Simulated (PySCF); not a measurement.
The potential of point charges around `[H]/N=C\[C@]12C[C@H]1C2`

Species: `[H]/N=C\[C@]12C[C@H]1C2`. Coordinates (PBE0-D3(BJ)/def2-SVP, Å) and charges (e) from the PBE0/pcSseg-1 density (PySCF):

| atom | x | y | z | Mulliken | IAO | Hirshfeld | ESP-fitted |
| --- | --- | --- | --- | --- | --- | --- | --- |
| H1 | 2.341 | 0.932 | 0.313 | +0.1585 | +0.2348 | +0.0967 | +0.3713 |
| N2 | 2.475 | 0.182 | -0.374 | -0.3423 | -0.4409 | -0.2470 | -0.7505 |
| C3 | 1.397 | -0.478 | -0.507 | +0.1113 | +0.0347 | +0.0425 | +0.3447 |
| C4 | 0.116 | -0.230 | 0.150 | -0.3356 | -0.0394 | -0.0172 | +0.0568 |
| C5 | -1.149 | -1.034 | 0.117 | -0.0838 | -0.2596 | -0.0693 | -0.5752 |
| C6 | -1.142 | 0.350 | -0.417 | -0.1529 | -0.1315 | -0.0442 | +0.0554 |
| C7 | -0.450 | 1.034 | 0.711 | -0.1097 | -0.2669 | -0.0711 | -0.5098 |
| H8 | 1.403 | -1.340 | -1.198 | +0.1061 | +0.1384 | +0.0478 | +0.0568 |
| H9 | -1.192 | -1.852 | -0.612 | +0.1329 | +0.1462 | +0.0549 | +0.2150 |
| H10 | -1.660 | -1.244 | 1.068 | +0.1309 | +0.1391 | +0.0452 | +0.2206 |
| H11 | -1.315 | 0.700 | -1.434 | +0.1227 | +0.1618 | +0.0638 | +0.1209 |
| H12 | -0.908 | 1.019 | 1.711 | +0.1322 | +0.1391 | +0.0448 | +0.1959 |
| H13 | 0.084 | 1.961 | 0.472 | +0.1296 | +0.1443 | +0.0532 | +0.1980 |

Points outside the species (Å): A (6.8, 3.2, 0.8); B (-3.7, -0.6, -4.5); C (-4.8, -3.7, -1.1); D (3.4, -3.8, 0.9).

Find the potential V = 14.3996 V·Å × Σ q/r of each set of charges at these points.

In volts:

```json
{"point": "A", "nearest atom": "H1", "distance (Å)": "5.03", "Mulliken": "-0.143", "IAO": "-0.127", "Hirshfeld": "-0.101", "ESP-fitted": "-0.144"}
{"point": "B", "nearest atom": "H11", "distance (Å)": "4.10", "Mulliken": "+0.095", "IAO": "+0.129", "Hirshfeld": "+0.091", "ESP-fitted": "+0.139"}
{"point": "C", "nearest atom": "H9", "distance (Å)": "4.08", "Mulliken": "+0.172", "IAO": "+0.127", "Hirshfeld": "+0.097", "ESP-fitted": "+0.115"}
{"point": "D", "nearest atom": "H8", "distance (Å)": "3.80", "Mulliken": "-0.181", "IAO": "-0.165", "Hirshfeld": "-0.106", "ESP-fitted": "-0.178"}
```

How far are the other sets from the ESP-fitted one at these points?

Root-mean-square difference: IAO 0.013 V, Mulliken 0.036 V, Hirshfeld 0.049 V. The ESP scheme is a least-squares fit of atom-centred charges to the potential on four shells outside the van der Waals surface, with the total charge fixed.

What energy would a point charge of +3 e have at D in the field of the ESP charges, leaving out polarisation?

-0.533 eV = -51.4 kJ/mol, an attraction.

Isolated species at its PBE0-D3(BJ)/def2-SVP geometry (one conformer only).

These values come from a run that also computed NMR shieldings. Time: 9.5 s. Hardware: one thread of an Arm Neoverse V2, on a shared host.

Conformer computed: `[H]/[N:2]=[CH:3]\[C@:4]12[CH2:5][C@H:6]1[CH2:7]2`: N2–C3–C4–C5 -175°.
